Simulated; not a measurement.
# MgNH2Cl (SMILES [NH2][Mg][Cl]) at 6 levels

We compute a comparison of 6 runs (HF/STO-3G, CAM-B3LYP/def2-SVPD, PBE-QIDH/def2-SVPD, SVWN5/def2-SVPD, r2SCAN0/def2-SVPD, CCSD/def2-SVPD) of MgNH2Cl. 

The calculation is run with an electronic-structure code.

78 further runs of the same task are left out: 78 set aside as unsound or not needed. Runs told in other sessions of the task aren't counted.

### Step 1. The structure to begin with

The species is MgNH2Cl (5 atoms), meant as a singlet with charge 0. As SMILES, `[NH2][Mg][Cl]`. One bond was lengthened or shortened from a relaxed shape.

Bond lengths: N1–Mg2 1.874 Å, Mg2–Cl3 2.184 Å, N1–H4 1.009 Å, N1–H5 1.160 Å. Angles: N1–Mg2–Cl3 180.0°, Mg2–N1–H4 126.3°, Mg2–N1–H5 126.3°, H4–N1–H5 107.3°.

### Step 2. A single-point energy at HF/STO-3G (run 1)

Contents of job.yaml:

```yaml
basis:
  gaussian: {orbitals: STO-3G}
crystal:
  periodic: [false, false, false]
  atoms:
    - {symbol: N, position_ang: [-0.524122, 0.584998, -0.332781]}
    - {symbol: Mg, position_ang: [0.718078, -0.521402, 0.529819]}
    - {symbol: Cl, position_ang: [2.165878, -1.810402, 1.535119]}
    - {symbol: H, position_ang: [-0.694122, 1.559498, -0.136281]}
    - {symbol: H, position_ang: [-1.241500, 0.275300, -1.190000]}
hamiltonian: {xc: hf}
accuracy: high
output: {orbitals: {seedname: orbitals}}
```

Started as:

```bash
$ dft run job.yaml --threads 1 --pin off --max-ram 2610MiB --events-out events.jsonl --progress --plain --runs-dir runs
```

The program printed:

```text
Warning: RAYON_NUM_THREADS=1 ignored (pool sized by the plan → 1); use --threads N
Functional definition: HF
  name "HF"
  exchange = exact_x
  correlation = 0
431 factors; integrals over basis functions are off by at most 1.2e-8 eV
mean field evaluation 1: about -19228.3751 eV, gradient 2.4e1 eV
mean field evaluation 2: about -19228.5582 eV, gradient 2.4e1 eV
mean field evaluation 4: about -19230.4771 eV, gradient 1.2e0 eV
mean field evaluation 8: about -19230.4882 eV, gradient 2.4e-3 eV
mean field -19230.48823519 eV, -706.7074077501 hartree, gradient 1.7e-8 eV, S^2 0.000000; 0 other end points of the search recorded, 0 dependent functions left out
reference -19230.48823519 eV, -706.7074077501 hartree; 19, 19 occupied and 6, 6 virtual orbitals, 431 factors
Total energy: -19230.48823519 eV, -706.7074077501 hartree
```

Wall time 0.18 s (1 thread of Arm Neoverse V1, shared host).

### Step 3. The energy at CAM-B3LYP/def2-SVPD (run 2)

Contents of molecule.yaml:

```yaml
crystal:
  periodic: [false, false, false]
  atoms:
    - {symbol: "N", position_ang: [-0.524122, 0.584998, -0.332781]}
    - {symbol: Mg, position_ang: [0.718078, -0.521402, 0.529819]}
    - {symbol: Cl, position_ang: [2.165878, -1.810402, 1.535119]}
    - {symbol: H, position_ang: [-0.694122, 1.559498, -0.136281]}
    - {symbol: H, position_ang: [-1.241500, 0.275300, -1.190000]}
basis:
  gaussian: {orbitals: def2-SVPD}
hamiltonian: {xc: {name: CAM-B3LYP}}
accuracy: high
output: {orbitals: {seedname: orbitals}}
```

Started as:

```bash
$ dft run molecule.yaml --threads 1 --pin off --max-ram 2610MiB --events-out events.jsonl --progress --plain --runs-dir runs
```

The program printed:

```text
Warning: RAYON_NUM_THREADS=1 ignored (pool sized by the plan → 1); use --threads N
Functional definition: CAM-B3LYP
  name "CAM-B3LYP"
  parameter alpha = 0.19
  parameter beta = 0.46
  parameter omega = 0.33/bohr
  parameter ac = 0.81
  exchange = (1 - alpha - beta)*b88_x + beta*b88_x_sr(omega) + alpha*exact_x + beta*exact_x_lr(omega)
  correlation = (1 - ac)*vwn5_c + ac*lyp_c
1550 factors; integrals over basis functions are off by at most 3.7e-9 eV
484 factors; integrals over basis functions are off by at most 3.8e-9 eV
mean field evaluation 1: about -19478.4681 eV, gradient 5.5e1 eV
mean field evaluation 2: about -19470.5612 eV, gradient 7.7e1 eV
mean field evaluation 4: about -19485.0070 eV, gradient 2.6e0 eV
mean field evaluation 8: about -19485.0924 eV, gradient 1.1e-1 eV
mean field evaluation 16: about -19485.0925 eV, gradient 1.2e-5 eV
mean field -19485.09245165 eV, -716.0639401283 hartree, gradient 5.2e-8 eV, S^2 0.000000; 0 other end points of the search recorded, 0 dependent functions left out
reference -19485.09247131 eV, -716.0639408508 hartree; 19, 19 occupied and 65, 65 virtual orbitals, 1550 factors
Total energy: -19485.09247131 eV, -716.0639408508 hartree
```

Wall time 7.2 s (1 thread of Arm Neoverse V1, shared host); peak memory 0.27 GiB.

Runs 3 to 5 aren't shown in full; the table further down has their settings and results.

### Step 4. A single-point energy at CCSD/def2-SVPD (run 6)

Contents of in.yaml:

```yaml
crystal:
  periodic: [false, false, false]
  atoms:
    - {symbol: "N", position_ang: [-0.524122, 0.584998, -0.332781]}
    - {symbol: Mg, position_ang: [0.718078, -0.521402, 0.529819]}
    - {symbol: Cl, position_ang: [2.165878, -1.810402, 1.535119]}
    - {symbol: H, position_ang: [-0.694122, 1.559498, -0.136281]}
    - {symbol: H, position_ang: [-1.241500, 0.275300, -1.190000]}
basis:
  gaussian: {orbitals: def2-SVPD}
correlation: {method: ccsd, frozen_orbitals: {Cl: 5, H: 0, Mg: 1, "N": 1}}
accuracy: high
scf: {omitted_lower_state_checks: [cluster_reference, increment]}
```

Started as:

```bash
$ dft run in.yaml --threads 1 --pin off --max-ram 2610MiB --events-out events.jsonl --progress --plain --runs-dir runs
```

The program printed, cut to the lines that bear on the results:

```text
Warning: RAYON_NUM_THREADS=1 ignored (pool sized by the plan → 1); use --threads N
[... 2 set-up lines as earlier in the session ...]
[...]
1550 factors; integrals over basis functions are off by at most 3.7e-9 eV
[...]
mean field -19444.23680577 eV, -714.5625228348 hartree, gradient 1.5e-8 eV, S^2 0.000000; 0 other end points of the search recorded, 0 dependent functions left out
7 core orbitals not correlated: weight in the atoms' cores, before any rotation towards them, 1.000 or more for the frozen orbitals, at most 0.000 for the correlated occupied ones
reference -19444.23680577 eV, -714.5625228348 hartree; 12, 12 occupied and 65, 65 virtual orbitals, 1550 factors
second order -10.24696403 eV of doubles, -0.00000000 eV of singles
cycle   1  -10.58870410 eV  change   -3.4e-1 eV  update   7.0e-2
[...]
cycle  20  -10.85931200 eV  change   4.7e-10 eV  update   2.5e-9
Total energy: -19455.09611777 eV, -714.9615951903 hartree
Checks for a lower state left out: cluster_reference, increment
```

Wall time 10 s (1 thread of Arm Neoverse V1, shared host); peak memory 0.44 GiB.

### Step 5. Overview of the runs

| run | level | frozen core orbitals | energy (Eh) | HOMO energy (eV) | LUMO energy (eV) | HOMO–LUMO gap (eV) | wall time |
| --- | --- | --- | --- | --- | --- | --- | --- |
| 1 | HF/STO-3G | – | -706.707408 | -6.67 | 8.89 | 15.56 | 0.18 s |
| 2 | CAM-B3LYP/def2-SVPD | – | -716.063941 | -8.17 | -0.65 | 7.52 | 7.2 s |
| 3 | PBE-QIDH/def2-SVPD | 7 | -715.544403 | -8.89 | -0.11 | 8.78 | 8.4 s |
| 4 | SVWN5/def2-SVPD | – | -713.186114 | -5.53 | -2.20 | 3.33 | 3.3 s |
| 5 | r2SCAN0/def2-SVPD | – | -715.969922 | -6.87 | -1.02 | 5.85 | 13 s |
| 6 | CCSD/def2-SVPD | 7 | -714.961595 | – | – | – | 10 s |

### Step 6. What came out

| quantity | value |
| --- | --- |
| run 6: total energy | -714.96160 Eh |
| run 6: correlation energy (7 core orbitals frozen) | -399.1 mEh |
| run 6: T1 diagnostic | 0.010 |

What this shows: Over runs 1, 2, 3, 4, 5 the HOMO–LUMO gap runs from 3.33 eV (SVWN5/def2-SVPD) to 15.56 eV (HF/STO-3G). The two ends differ in method and basis. Totals of different functionals can't be ranked against each other. In run 1 the basis is minimal, so the values are rough. All runs together took 43 s, the longest 13 s.
